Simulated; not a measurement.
A run for the program: R-r2SCAN/def2-TZVPPD on CH4 (SMILES C) with ghost functions. Files ending in .json are basis or fitting sets from the Basis Set Exchange.

Input:
```yaml
crystal:
  periodic: [false, false, false]
  atoms:
    - {symbol: C, position_ang: [0.03190326, 0.02945807, -0.07735461]}
    - {symbol: H, position_ang: [-0.97734099, -0.28654657, 0.18376286]}
    - {symbol: H, position_ang: [0.26346853, 0.96972907, 0.42142123]}
    - {symbol: H, position_ang: [0.74163091, -0.73660622, 0.23239895]}
    - {symbol: H, position_ang: [0.09864521, 0.16842008, -1.15532657]}
basis:
  gaussian:
    orbitals: def2-TZVPPD.json
    ghost_atoms:
      - {symbol: O, position_ang: [0.17707972, 1.08615226, 3.40432379]}
      - {symbol: C, position_ang: [-0.05277024, -0.04810807, 3.33054021]}
      - {symbol: O, position_ang: [-0.28264038, -1.18239652, 3.26019981]}
hamiltonian:
  xc: {name: r2SCAN}
scf: {lower_state_search: off}
```

The head of its log:

```
WARN dft: RAYON_NUM_THREADS=1 ignored (pool sized by the plan → 1); use --threads N
Functional definition: r2SCAN
these checks for a lower state are left out or cut short: stability, starts, cluster_reference, orbital_swaps, neighbouring_geometries, increment
integrals: 0.10 GiB planned
930 factors; their error is unknown
mean field: 0.88 GiB planned
mean field evaluation 1: about -1096.0199 eV, gradient 5.2e1 eV
mean field evaluation 2: about -1093.0793 eV, gradient 5.8e1 eV
```

Task: What total energy does the run end on?

Result: -40.5009 hartree.
